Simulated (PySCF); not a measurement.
# C6H5NO2: core ionisation energies

Compound: C₆H₅NO₂.
Atom-mapped SMILES: `[O:1]=[N+:2]([O-:3])[c:4]1[cH:5][cH:6][cH:7][cH:8][cH:9]1`

Level of theory: PySCF, delta-SCF UKS SCAN, pcX-2 on the ionised atom, pcseg-1 elsewhere, spin-free X2C. These are vertical core ionisation energies against the vacuum level, from separate self-consistent calculations with and without the core hole.

Q: List the computed XPS lines with their assignment.

A: 
```json
{"atom(s)": "O1/O3", "environment": "nitro oxygen", "level": "O 1s", "binding energy (eV)": "538.38", "above the level's lowest (eV)": "0.00", "count": "2"}
{"atom(s)": "N2", "environment": "nitro nitrogen", "level": "N 1s", "binding energy (eV)": "411.58", "above the level's lowest (eV)": "0.00", "count": "1"}
{"atom(s)": "C4", "environment": "aromatic carbon bearing nitrogen", "level": "C 1s", "binding energy (eV)": "291.94", "above the level's lowest (eV)": "+0.88", "count": "1"}
{"atom(s)": "C5/C9", "environment": "aromatic CH carbon", "level": "C 1s", "binding energy (eV)": "291.11", "above the level's lowest (eV)": "+0.05", "count": "2"}
{"atom(s)": "C6/C8", "environment": "aromatic CH carbon", "level": "C 1s", "binding energy (eV)": "291.06", "above the level's lowest (eV)": "0.00", "count": "2"}
{"atom(s)": "C7", "environment": "aromatic CH carbon", "level": "C 1s", "binding energy (eV)": "291.06", "above the level's lowest (eV)": "0.00", "count": "1"}
```

Lowest listed C 1s: C7, bonded to 2 C (aromatic in the SMILES) and H. Highest, 0.88 eV above it: C4, bonded to N and 2 C (aromatic in the SMILES). The widest gap between neighbouring values is 0.83 eV, between 291.11 and 291.94 eV. Summing the Pauling electronegativity differences to the bonded atoms, each weighted by its formal bond order, gives -0.35 for the lowest site and +0.49 for the highest; no listed site has a larger sum than the highest. The values 291.06, 291.06 and 291.11 eV lie too close for their order to be trusted.

Q: Which photon energy gives electrons from C 1s of C6/C8 a kinetic energy of 20 eV, and what is their de Broglie wavelength?

A: hν = 291.06 + 20 = 311.06 eV, recoil neglected; λ = 12.264 Å/√(E/eV) = 2.74 Å.

Q: Which photon wavelength matches the C 1s of C6/C8 threshold?

A: λ = hc/E = 12398.42 eV Å / 291.06 eV = 42.597 Å.

Atoms equivalent by their bonding share one computed value, that of the first of them. Isolated species at its PBE0-D3(BJ)/def2-SVP geometry, gas phase.

The values belong to the conformer `[O:1]=[N+:2]([O-:3])[c:4]1[cH:5][cH:6][cH:7][cH:8][cH:9]1`: O1–N2–C4–C5 179°.

Timing: the PySCF run behind this (14 atoms in its input) needed 72 s of wall time on one thread of Arm Neoverse V1, with a peak memory of 0.71 GiB. The host was shared with other jobs.
